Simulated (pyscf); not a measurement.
# Addition across a multiple bond or ene-type step: O=Sn=O + H₂ -> O=SnH–OH

Gas phase, singlet surface, charge 0. Bonds broken: H4–H5. Bonds formed: Sn2–H4, O3–H5. Single points on ωB97X-D3(BJ)/def2-SVP structures (PySCF, gas phase).

Transition state (Å):

```xyz
5

O      0.6471     0.4661     1.5099
Sn    -0.5702    -0.5427     0.6191
O     -1.7167    -1.8112    -0.1601
H     -2.0248     0.3551    -0.7596
H     -2.1410    -0.6062    -0.7098
```

One imaginary mode, 1659i cm⁻¹; descent along it reached the two sides named, in the forms told below.

| bond | change | reactant side (Å) | saddle | product side |
|---|---|---|---|---|
| H4–H5 | breaks | 0.763 | 0.970 | 2.9 |
| Sn2–H4 | forms | 2.9 | 2.196 | 1.709 |
| O3–H5 | forms | 2.9 | 1.391 | 0.966 |

Electronic energies relative to the separated reactants (kcal/mol):

```json
[
 {"level": "ωB97X-D3(BJ)/def2-TZVP", "barrier": "21.5", "reaction energy": "-47.1", "reverse barrier": "68.6"},
 {"level": "PBE/def2-TZVP", "barrier": "19.9", "reaction energy": "-36.6", "reverse barrier": "56.5"},
 {"level": "r²SCAN/def2-TZVP", "barrier": "20.6", "reaction energy": "-41.1", "reverse barrier": "61.7"},
 {"level": "B3LYP-D3(BJ)/def2-TZVP", "barrier": "22.6", "reaction energy": "-41.2", "reverse barrier": "63.8"},
 {"level": "PBE0-D3(BJ)/def2-TZVP", "barrier": "19.4", "reaction energy": "-45.7", "reverse barrier": "65.1"},
 {"level": "M06-2X/def2-TZVP", "barrier": "21.8", "reaction energy": "-47.6", "reverse barrier": "69.4"},
 {"level": "ωB97M-D3(BJ)/def2-TZVP", "barrier": "21.7", "reaction energy": "-46.7", "reverse barrier": "68.4"},
 {"level": "HF/def2-TZVP", "barrier": "29.2", "reaction energy": "-57.3", "reverse barrier": "86.5"}
]
```

With ωB97M-D3(BJ)/def2-TZVP energies and thermal terms (ideal gas, 1 atm, RRHO with modes under 100 cm⁻¹ raised to 100, one conformer, R ln 2 for chiral ones without a mode under 150 cm⁻¹), in kcal/mol:

```tsv
T (K)	ΔH‡	ΔG‡	ΔH	ΔG
298	21.5	28.4	-43.5	-36.9
600	20.5	35.8	-43.9	-30.1
900	20.1	43.5	-43.9	-23.2
1200	20.0	51.3	-43.6	-16.3
```

On the product side the descent ends in a point that may be a rotor saddle (no frequency run), 2.7 kcal/mol over the lowest minimum found and 65.9 kcal/mol under the saddle at ωB97X-D3(BJ)/def2-TZVP. At the saddle there is also a short H–Sn contact that neither side keeps. O=SnH–OH lies 65.7 kcal/mol over its isomer HO–Sn:–OH [singlet] (electronic energy, ωB97M-D3(BJ)/def2-TZVP). This is the saddle that the search found; another between the same sides may lie lower. Elements past Kr carry the def2 core potentials, without spin-orbit coupling.
